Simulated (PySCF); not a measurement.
Gas-phase reaction: 3 SiH + 2 HF + 3 CH3SiF3 = (CH3)3SiF + 5 SiHF2

Computed with PySCF and rigid-rotor harmonic-oscillator thermochemistry at 1 bar. † marks an energy on the PBE0/def2-TZVP geometry and frequencies. Open shells (unrestricted): SiH (multiplicity 2), SiHF2 (multiplicity 2); the rest are closed-shell singlets. Spin-orbit splitting is ignored; it lowers the true energy and changes the entropy of SiH. SiHF2: computed as isolated molecules; such fragments, hydroxides, amides, oligomers or adducts are transient or little studied in the gas.

PBE0/def2-SVP† gives ΔH°(298 K) = -271 kJ.

**Question.** What do r2SCAN/def2-TZVP†, ωB97X-V/def2-TZVP†, PBE/def2-TZVP† give?

**Answer.** r2SCAN/def2-TZVP†: -364 kJ; ωB97X-V/def2-TZVP†: -294 kJ; PBE/def2-TZVP†: -323 kJ. For scale, ΔH°(298 K) is -271 kJ at this level, -245 kJ at ωB97M-V/def2-TZVP†, and runs from -520 to -169 kJ over the 18 levels computed.
